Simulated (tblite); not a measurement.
Species: C2H2F2N (doublet state).
Cartesian coordinates in Å at the GFN2-xTB level; atoms count from 1:
```
atom  x, y, z in Å
N1     1.7134    0.2514    0.8335
C2     0.9129   -0.0538   -0.0244
C3    -0.6180    0.0697    0.0907
F4    -1.1791   -1.1413   -0.0895
F5    -1.0777    0.8668   -0.8927
H6     1.1825   -0.4623   -1.0077
H7    -0.9307    0.4744    1.0629
```

Level: GFN2-xTB in tblite, geometry and Hessian alike; calculated harmonic values, unscaled, isolated species. Errors from tens to a few hundred cm⁻¹ against measured bands are possible. One conformer, not necessarily the lowest. Open shells enter through the occupations alone, without spin polarisation, and single modes of such species can be off by tens of per cent.

Harmonic wavenumbers (cm⁻¹): 55.7, 318.9, 344.7, 401.5, 549.7, 800.3, 891.7, 1048.1, 1075.1, 1113.7, 1219.2, 1239.9, 1854.8, 2814.5, 2924.2.

A = 9665, B = 4004, C = 3101 MHz; mass 78.016 u (most abundant isotopes); point group Cs, symmetry number 1; spin multiplicity 2.

Problem. What is the zero-point energy?

Solution. Half the sum of the wavenumbers: 8326 cm⁻¹ = 99.60 kJ/mol.

Problem. Give the ideal-gas entropy at 273.15 K and 1 bar in the rigid-rotor, harmonic-oscillator model (classical rotation).

Solution. Translation 161.37, rotation 105.17, vibration 35.08, spin (R ln 2) 5.76: S = 307.4 J/(mol K).

Problem. And Cp and H(273.15 K) − H(0)?

Solution. Cp = 72.45 J/(mol K), of which vibrations give 39.19 (their classical limit is 15 R = 124.7); H(273.15 K) − H(0) = 14.18 kJ/mol without the zero-point energy, 5.09 from vibrations.

Problem. Blend soft modes into free rotors: weight 1/[1 + (100 cm⁻¹/ν̃)⁴] for the oscillator and the rest for a rotor with moment μB/(μ + B), μ = h/(8π²ν), B = 10⁻⁴⁴ kg m². What vibrational entropy results?

Solution. 31.00 J/(mol K) in place of 35.08, which changes −T·S at 273.15 K by +1.12 kJ/mol.

Problem. What must be added to the electronic energy to get the Gibbs energy at 273.15 K and 1 bar?

Solution. ZPE + [H(273.15 K) − H(0)] − T·S = 99.60 + 14.18 − 83.96 = 29.82 kJ/mol.

Hindered rotation and anharmonicity are outside this model. Other conformers, if any are populated, would add a mixing term that is left out.

On Arm Neoverse V2, one thread, no GPU, shared host with 96 logical CPUs at a one-minute load of 42, this took under 0.1 s of wall time. The figure is for the frequency step alone.
